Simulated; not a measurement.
Saddle point of CH5NO2S, singlet (CH₃NOS ([NH][C]([OH])[SH]) + H₂O → CH₃NOS ([NH2][C]([O])[SH]) + H₂O; bonds formed: H1–O7, N5–H6; bonds broken: H1–O2, H6–O7), PBE0-D4/def2-TZVP structure:

```xyz
10
angstrom
H -1.2606 0.2928 0.3398
O -0.2955 0.4207 1.0539
C 0.6810 0.1012 0.2960
S 2.3102 0.1739 0.9738
N 0.4934 -0.2697 -0.9360
H -0.8289 -0.2005 -1.1150
O -1.8782 0.0743 -0.6908
H 1.9010 0.6072 2.1753
H 1.3085 -0.4923 -1.4845
H -2.4309 -0.7076 -0.6125
```

Energies are electronic, without zero-point energy. Barriers and step energies count from the start structure reached by relaxing down the imaginary mode; all methods use the PBE0-D4 structures, on which another method's saddle can fall below an end. Program: an electronic-structure code. Basis: def2-TZVPP, with def2-QZVPP for the basis limit. Cores are frozen in the correlated methods. B3LYP uses VWN-RPA correlation. Extrapolation: Hartree–Fock as exp(−7.88 √X), correlation as X^−2.97.

```csv
method,barrier (eV),step energy (eV)
SPW92,-0.055,-0.435
PBE-D4,0.209,-0.537
BLYP-D4,?,-0.571
r2SCAN-D4,0.257,-0.566
B97M-V,0.488,-0.585
PBE0-D4,0.329,-0.549
B3LYP-D4,0.407,-0.577
r2SCAN0-D4,0.354,-0.566
BHLYP-D4,0.559,-0.595
CAM-B3LYP-D4,?,-0.566
wB97X-V,0.434,-0.568
wB97M-V,0.468,-0.541
B2PLYP,0.432,-0.574
PBE-QIDH,0.403,-0.551
RPA on PBE,0.471,-0.510
HF,?,-0.684
MP2,0.405,-0.531
CCSD,0.574,-0.531
CCSD(T),0.493,-0.511
```

(1) Fill in the withheld barriers. (Judge from chemistry; the value comes from the calculation.)

T1 diagnostic: at most 0.015.

Answers

(1) Computed: CAM-B3LYP-D4 0.402; BLYP-D4 0.326; HF 0.915 eV. Each is the energy of the saddle less that of the start structure, by the same method.

For comparison, the barrier by CCSD(T) at an estimated basis limit (MP2 extrapolated from triple and quadruple zeta, plus CCSD(T) − MP2 in triple zeta) is 0.506 eV.

Labels in which every atom is bracketed show which atoms are joined, not bond orders.

For scale, one of the runs: CCSD(T)/def2-TZVPP, 236 basis functions (an equivalent command: `dft run in.yaml --threads 4`). Time: 2.8 min of wall clock on 4 CPU threads; the host was shared. Peak host memory: 4.6 GiB.
